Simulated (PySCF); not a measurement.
**C2HF2 (SMILES F/[C]=C\F): UMP2/6-31G**

Aim: the vertical ionisation energy of C2HF2 at UMP2/6-31G, from 2 runs. 

The calculation is run with PySCF 2.14.0.

### Step 1. The system as given

C2HF2 has 5 atoms, charge 0, and is taken as a doublet. As SMILES, `F/[C]=C\F`. The coordinates come from a PBE0-D4/def2-TZVP relaxation.

Bond lengths: F1–C2 1.295 Å, C2–C3 1.313 Å, C3–F4 1.341 Å, C3–H5 1.080 Å. Angles: F1–C2–C3 131.7°, C2–C3–F4 122.5°, C2–C3–H5 122.5°, F4–C3–H5 115.0°.

### Step 2. A single-point energy at UMP2/6-31G

The input, calc.py:

```python
from pyscf import gto, scf, mp

molecule = gto.Mole()
molecule.atom = '''
F     -1.049400     0.476000    -1.486200
C     -0.104000    -0.180300    -0.893200
C      0.314100    -0.175100     0.351300
F     -0.242000     0.599600     1.294700
H      1.131100    -0.793900     0.692000
'''
molecule.spin = 1
molecule.basis = '6-31g'
molecule.verbose = 3
molecule.max_memory = 1860
molecule.build()

calc0 = scf.UHF(molecule)
calc0.conv_tol = 1e-10
calc0.kernel()
if not calc0.converged:
    calc0 = calc0.newton().run(calc0.mo_coeff, calc0.mo_occ)

pt = mp.MP2(calc0, frozen=4).run()
e_tot = pt.e_tot
print('Final energy', e_tot)
```

Command:

```console
$ OMP_NUM_THREADS=1 python calc.py
```

Log:

```text
converged SCF energy = -274.985578836217  <S^2> = 1.0110425  2S+1 = 2.2459229
E(UMP2) = -275.362841824882  E_corr = -0.377262988665701
E(SCS-UMP2) = -275.352185288853  E_corr = -0.366606452636876
Final energy -275.36284182488225
```

It took 0.95 s on 1 thread of Arm Neoverse V1, shared host; peak memory 0.12 GiB.

### Step 3. The singlet cation, same level

The input, input.py:

```python
from pyscf import gto, scf, mp

molecule = gto.Mole()
molecule.atom = '''
F     -1.049400     0.476000    -1.486200
C     -0.104000    -0.180300    -0.893200
C      0.314100    -0.175100     0.351300
F     -0.242000     0.599600     1.294700
H      1.131100    -0.793900     0.692000
'''
molecule.verbose = 3
molecule.charge = 1
molecule.basis = '6-31g'
molecule.max_memory = 1860
molecule.spin = 0
molecule.build()

mf = scf.RHF(molecule)
mf.conv_tol = 1e-10
mf.kernel()
if not mf.converged:
    mf = mf.newton().run(mf.mo_coeff, mf.mo_occ)

pt = mp.MP2(mf, frozen=4).run()
energy = pt.e_tot
print(f'total energy: {energy:.8f} hartree')
```

Command:

```console
$ OMP_NUM_THREADS=1 python input.py
```

Log:

```text
converged SCF energy = -274.551173265028
E(RMP2) = -274.968461144237  E_corr = -0.417287879208821
E(SCS-RMP2) = -274.959417246914  E_corr = -0.408243981885783
total energy: -274.96846114 hartree
```

It took 0.86 s on 1 thread of Arm Neoverse V1, shared host; peak memory 0.12 GiB.

### Step 4. Outcome

At UMP2/6-31G, 4 core orbitals frozen:

| quantity | value |
| --- | --- |
| doublet C2HF2: total energy | -275.36284 Eh |
| doublet C2HF2: dipole moment (Hartree–Fock density) | 2.43 D |
| doublet C2HF2: HOMO energy (Hartree–Fock orbitals) (highest over α and β) | -11.30 eV |
| doublet C2HF2: LUMO energy (Hartree–Fock orbitals) (lowest over α and β) | 2.37 eV |
| doublet C2HF2: correlation energy (4 core orbitals frozen) | -377.3 mEh |
| doublet C2HF2: ⟨S²⟩ of the reference determinant | 1.011 |
| singlet cation: total energy | -274.96846 Eh |
| singlet cation: HOMO energy (Hartree–Fock orbitals) | -20.03 eV |
| singlet cation: LUMO energy (Hartree–Fock orbitals) | -9.66 eV |
| singlet cation: HOMO–LUMO gap (Hartree–Fock orbitals) | 10.38 eV |
| singlet cation: correlation energy (4 core orbitals frozen) | -417.3 mEh |
| vertical ionisation energy (to the singlet cation) | 10.732 eV |

The vertical ionisation energy comes to 10.73 eV (247 kcal/mol). Only the singlet of the ionised species was computed; a triplet could lie lower. ⟨S²⟩ (doublet C2HF2) is 1.01 where a pure doublet has 0.75: the reference is spin-contaminated. Mulliken charges (doublet C2HF2) of the mean-field density run from -0.40 on F4 to +0.40 on C2. Mulliken charges (singlet cation) of the mean-field density run from -0.26 on F4 to +0.69 on C2; they depend strongly on the basis.
